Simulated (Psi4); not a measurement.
# SiPH3Cl (SMILES P[SiH]Cl): USCAN/cc-pVDZ-DK (sfX2C, sweep point 1)

Aim: the energy change on altering one bond length of SiPH3Cl at USCAN/cc-pVDZ-DK (sfX2C, sweep point 1), from 2 runs. Input form: a Python script.

Program for the calculation: Psi4 1.11.

## (1) The molecule

SiPH3Cl: 6 atoms, total charge 0, spin state doublet. As SMILES, `P[SiH]Cl`. The shape is that of a GFN2-xTB optimisation. This is one conformer, not always the lowest.

Bond lengths: P1–Si2 2.239 Å, Si2–Cl3 2.032 Å, P1–H4 1.386 Å, P1–H5 1.384 Å, Si2–H6 1.470 Å. Angles: P1–Si2–Cl3 109.3°, P1–Si2–H6 109.1°, Cl3–Si2–H6 106.1°, Si2–P1–H4 96.3°, Si2–P1–H5 95.0°, H4–P1–H5 92.9°.

## (2) A single-point energy at USCAN/cc-pVDZ-DK (sfX2C, sweep point 1)

The input, calc.py:

```python
import psi4

psi4.set_memory(1600000000)
psi4.set_num_threads(1)
psi4.set_output_file('clh3psi.out', False)

m = psi4.geometry("""
0 2
P     -0.78635283     0.64175099    -2.17197562
Si     0.68581941    -0.24955723     1.69304343
Cl     2.74588544    -3.48769743     1.55052029
H     -2.67362232    -1.17559862    -2.18584621
H     -2.41832032     2.52055450    -1.36455234
H      2.44655282     1.75054780     2.47881045
units au
symmetry c1
""")

psi4.set_options({
    'basis': 'cc-pVDZ-DK',
    'reference': 'uks',
    'puream': True,
    'scf_type': 'pk',
    'dft_radial_points': 99,
    'dft_spherical_points': 590,
    'maxiter': 100,
    'relativistic': 'x2c',
})

e = psi4.energy('scan')
print('E =', round(e, 9))
for k, v in sorted(psi4.core.scalar_variables().items()):
    print(f'{k:45s} {v:18.10f}')
```

Command:

```
python calc.py
```

clh3psi.out:

```text
Psi4 1.11 release

Relativistic analytic gradients are not implemented yet, re-routing to finite differences.

   => Loading Basis Set <=

    Name: CC-PVDZ-DK
    Role: ORBITAL
    Keyword: BASIS

         ---------------------------------------------------------
                                   SCF
                              UKS Reference
                        1 Threads,   1525 MiB Core
         ---------------------------------------------------------

  ==> Geometry <==

    Molecular point group: c1
    Full point group: C1

    Geometry (in Bohr), charge = 0, multiplicity = 2:

       Center              X                  Y                   Z               Mass
    ------------   -----------------  -----------------  -----------------  -----------------
         P           -1.696012860746     1.734614173209    -2.514773268507    30.973761998420
         SI          -0.223840620746     0.843305953209     1.350245781493    27.976926534650
         CL           1.836225409254    -2.394834246791     1.207722641493    34.968852682000
         H           -3.583282350746    -0.082735436791    -2.528643858507     1.007825032230
         H           -3.327980350746     3.613417683209    -1.707349988507     1.007825032230
         H            1.536892789254     2.843410983209     2.136012801493     1.007825032230

  Running in c1 symmetry.

  Rotational constants: A =      0.45672  B =      0.07910  C =      0.06915 [cm^-1]
  Rotational constants: A =  13692.23814  B =   2371.33736  C =   2073.06763 [MHz]
  Nuclear repulsion =  183.010125400386983

  Charge       = 0
  Multiplicity = 2
  Electrons    = 49
  Nalpha       = 25
  Nbeta        = 24

  ==> Algorithm <==

  SCF Algorithm Type is PK.
  DIIS enabled.
  MOM disabled.
  Fractional occupation disabled.
  Guess Type is SAD.
  Energy threshold   = 1.00e-06
  Density threshold  = 1.00e-06
  Integral threshold = 1.00e-12

  ==> Primary Basis <==

  Basis Set: CC-PVDZ-DK
    Blend: CC-PVDZ-DK
    Number of shells: 33
    Number of basis functions: 69
    Number of Cartesian functions: 72
    Spherical Harmonics?: true
    Max angular momentum: 2

  ==> DFT Potential <==

   => LibXC <=

    Version 7.1.2

   => Composite Functional: SCAN <=

    Deriv               =              1
    GGA                 =           TRUE
    Meta                =           TRUE

    Exchange Hybrid     =          FALSE
    MP2 Hybrid          =          FALSE

   => Exchange Functionals <=

    1.0000   XC_MGGA_X_SCAN

   => Correlation Functionals <=

    1.0000   XC_MGGA_C_SCAN

   => LibXC Density Thresholds  <==

    XC_MGGA_C_SCAN:  1.00E-15
    XC_MGGA_X_SCAN:  1.00E-15

   => Molecular Quadrature <=

    Radial Scheme          =       TREUTLER
    Pruning Scheme         =           NONE
    Nuclear Scheme         =       TREUTLER

    Blocking Scheme        =         OCTREE
    BS radius alpha        =              1
    Pruning alpha          =              1
    Radial Points          =             99
    Spherical Points       =            590
    Total Points           =         330559
    Total Blocks           =           2456
    Max Points             =            256
    Max Functions          =             69
    Weights Tolerance      =       1.00E-15

   => Loading Basis Set <=

    Name: (CC-PVDZ-DK AUX)
    Role: DECON
    Keyword: BASIS_RELATIVISTIC

  ==> Integral Setup <==

  Using in-core PK algorithm.
   Calculation information:
      Number of atoms:                   6
      Number of AO shells:              33
      Number of primitives:            165
      Number of atomic orbitals:        72
      Number of basis functions:        69

      Integral cutoff                 1.00e-12
      Number of threads:                 1

  Performing in-core PK
  Using 5834640 doubles for integral storage.
  We computed 152901 shell quartets total.
  Whereas there are 157641 unique shell quartets.

  ==> DiskJK: Disk-Based J/K Matrices <==

    J tasked:                  Yes
    K tasked:                   No
    wK tasked:                  No
    Memory [MiB]:              172
    Schwarz Cutoff:          1E-12

  Cached 50.0% of DFT collocation blocks in 0.724 [GiB].

 OEINTS: Using relativistic (X2C) overlap, kinetic, and potential integrals.
         ------------------------------------------------------------
         Spin-Free X2C Integrals at the One-Electron Level (SFX2C-1e)
         ------------------------------------------------------------

  ==> X2C Options <==

    Computational Basis: CC-PVDZ-DK
    X2C Basis: (CC-PVDZ-DK AUX)
    The X2C Hamiltonian will be computed in the X2C Basis

    Comparing only 69 out of 144 elements of H_Dirac

    The 1-norm of |H_X2C - H_Dirac| is: 133.679426508526

    WARNING: The X2C and Dirac Hamiltonians have substatially different eigenvalues!
             This is probably caused by the recontraction of the basis set.

  Minimum eigenvalue in the overlap matrix is 9.5577926368E-03.
  Reciprocal condition number of the overlap matrix is 2.3517363522E-03.
    Using symmetric orthogonalization.

  ==> Pre-Iterations <==

  SCF Guess: Superposition of Atomic Densities via on-the-fly atomic UHF (no occupation information).

   -------------------------
    Irrep   Nso     Nmo
   -------------------------
     A         69      69
   -------------------------
    Total      69      69
   -------------------------

  ==> Iterations <==

                        Total Energy        Delta E     RMS |[F,P]|

   @UKS iter SAD: -1095.59800620615783   -1.09560e+03   0.00000e+00
   @UKS iter   1: -1095.70100991092363   -1.03004e-01   4.53920e-03 DIIS/ADIIS
   @UKS iter   2: -1095.72484668808261   -2.38368e-02   3.73930e-03 DIIS/ADIIS
   @UKS iter   3: -1095.76834587690473   -4.34992e-02   6.72518e-04 DIIS/ADIIS
   @UKS iter   4: -1095.77001526215440   -1.66939e-03   1.51283e-04 DIIS/ADIIS
   @UKS iter   5: -1095.77009313204690   -7.78699e-05   6.29113e-05 DIIS
   @UKS iter   6: -1095.77010767163415   -1.45396e-05   2.20745e-05 DIIS
   @UKS iter   7: -1095.77010960741404   -1.93578e-06   6.61789e-06 DIIS
   @UKS iter   8: -1095.77010975792291   -1.50509e-07   2.50184e-06 DIIS
   @UKS iter   9: -1095.77010977993905   -2.20161e-08   6.88971e-07 DIIS
  Energy and wave function converged.

  ==> Post-Iterations <==

   Electrons on quadrature grid:
      Nalpha   =   24.9999997660 ; deviation = -2.340e-07
      Nbeta    =   23.9999997426 ; deviation = -2.574e-07
      Ntotal   =   48.9999995085 ; deviation = -4.915e-07

   @Spin Contamination Metric:   3.929679964E-03
   @S^2 Expected:                7.500000000E-01
   @S^2 Observed:                7.539296800E-01
   @S   Expected:                5.000000000E-01
   @S   Observed:                5.000000000E-01

    Orbital Energies [Eh]
    ---------------------

    Alpha Occupied:

       1A   -101.588071     2A    -77.013400     3A    -66.050584
       4A     -9.433100     5A     -7.116195     6A     -7.110588
       7A     -7.109543     8A     -6.521554     9A     -5.276519
      10A     -4.633740    11A     -4.632665    12A     -4.630216
      13A     -3.597021    14A     -3.595959    15A     -3.592711
      16A     -0.806668    17A     -0.634589    18A     -0.492369
      19A     -0.392673    20A     -0.362976    21A     -0.349431
      22A     -0.329224    23A     -0.295778    24A     -0.275698
      25A     -0.193159

    Alpha Virtual:

      26A     -0.024285    27A     -0.001167    28A      0.014872
      29A      0.032753    30A      0.042590    31A      0.220673
      32A      0.233526    33A      0.236639    34A      0.253945
      35A      0.263192    36A      0.291114    37A      0.311933
      38A      0.350648    39A      0.381152    40A      0.401647
      41A      0.417832    42A      0.456081    43A      0.497131
      44A      0.515296    45A      0.536816    46A      0.569547
      47A      0.598391    48A      0.614309    49A      0.635398
      50A      0.670319    51A      0.705076    52A      0.721898
      53A      0.781468    54A      0.801374    55A      0.832973
      56A      0.855026    57A      0.885480    58A      0.963711
      59A      0.974301    60A      1.263703    61A      1.344398
      62A      1.386338    63A      1.464694    64A      1.488096
      65A      1.563508    66A      1.616674    67A      1.939683
      68A      2.061490    69A      2.086282

    Beta Occupied:

       1A   -101.587354     2A    -77.012761     3A    -66.049283
       4A     -9.432411     5A     -7.115266     6A     -7.109195
       7A     -7.108873     8A     -6.521317     9A     -5.273705
      10A     -4.633222    11A     -4.631936    12A     -4.628785
      13A     -3.593506    14A     -3.590487    15A     -3.588552
      16A     -0.803002    17A     -0.629471    18A     -0.476918
      19A     -0.389649    20A     -0.358227    21A     -0.345166
      22A     -0.317470    23A     -0.291950    24A     -0.262560

    Beta Virtual:

      25A     -0.118629    26A     -0.013692    27A      0.017132
      28A      0.028282    29A      0.038452    30A      0.063467
      31A      0.234500    32A      0.246865    33A      0.256023
      34A      0.270243    35A      0.285083    36A      0.317194
      37A      0.324540    38A      0.370144    39A      0.403210
      40A      0.412894    41A      0.432453    42A      0.470443
      43A      0.510794    44A      0.521741    45A      0.552709
      46A      0.582449    47A      0.611508    48A      0.625472
      49A      0.644785    50A      0.677047    51A      0.712589
      52A      0.730790    53A      0.792004    54A      0.809740
      55A      0.845420    56A      0.863089    57A      0.899155
      58A      0.973050    59A      0.986509    60A      1.275647
      61A      1.347304    62A      1.390622    63A      1.472457
      64A      1.494535    65A      1.568593    66A      1.619991
      67A      1.945844    68A      2.064071    69A      2.091003

    Final Occupation by Irrep:
              A
    DOCC [    24 ]
    SOCC [     1 ]
    NA   [    25 ]
    NB   [    24 ]

  @UKS Final Energy: -1095.77010977993905

   => Energetics <=

    Nuclear Repulsion Energy =            183.0101254003869826
    One-Electron Energy =               -1878.9181593077487378
    Two-Electron Energy =                 674.1000409364646657
    DFT Exchange-Correlation Energy =     -73.9621168090421293
    Empirical Dispersion Energy =           0.0000000000000000
    VV10 Nonlocal Energy =                  0.0000000000000000
    Total Energy =                      -1095.7701097799390482

  UHF NO Occupations:
  HONO-2 :   23  A 1.9997826
  HONO-1 :   24  A 1.9984724
  HONO-0 :   25  A 1.0000000
  LUNO+0 :   26  A 0.0015276
  LUNO+1 :   27  A 0.0002174
  LUNO+2 :   28  A 0.0000969
  LUNO+3 :   29  A 0.0000632

Computation Completed

Properties will be evaluated at   0.000000,   0.000000,   0.000000 [a0]

Properties computed using the SCF density matrix

 Multipole Moments:

 ------------------------------------------------------------------------------------
     Multipole            Electronic (a.u.)      Nuclear  (a.u.)        Total (a.u.)
 ------------------------------------------------------------------------------------

 L = 1.  Multiply by 2.5417464519 to convert [e a0] to [Debye]
 Dipole X            :          2.2210274           -2.7324996           -0.5114721
 Dipole Y            :         -3.0961459            3.4874070            0.3912611
 Dipole Z            :          0.3963418           -0.3868542            0.0094876
 Magnitude           :                                                    0.6440334

 ------------------------------------------------------------------------------------

	total time  =         48 seconds =       0.80 minutes
```

Standard output:

```text
E = -1095.77010978
CURRENT ENERGY                                  -1095.7701097799
CURRENT REFERENCE ENERGY                        -1095.7701097799
DD SOLVATION ENERGY                                 0.0000000000
DFT FUNCTIONAL TOTAL ENERGY                     -1095.7701097799
DFT TOTAL ENERGY                                -1095.7701097799
DFT VV10 ENERGY                                     0.0000000000
DFT XC ENERGY                                     -73.9621168090
GRID ELECTRONS ALPHA                               24.9999997660
GRID ELECTRONS BETA                                23.9999997426
GRID ELECTRONS TOTAL                               48.9999995085
NUCLEAR REPULSION ENERGY                          183.0101254004
ONE-ELECTRON ENERGY                             -1878.9181593077
PCM POLARIZATION ENERGY                             0.0000000000
PE ENERGY                                           0.0000000000
SCF ITERATION ENERGY                            -1095.7701097799
SCF ITERATIONS                                      9.0000000000
SCF TOTAL ENERGY                                -1095.7701097799
TWO-ELECTRON ENERGY                               674.1000409365
XC GRID RADIAL POINTS                              99.0000000000
XC GRID SPHERICAL POINTS                          590.0000000000
XC GRID TOTAL POINTS                           330559.0000000000
```

Run time: 50 s. Hardware: 1 thread of Intel Xeon Platinum 8259CL at 2.50GHz (Skylake/Cascade Lake), shared host; peak memory 1.1 GiB.

(Continued in part 2 of 2.)
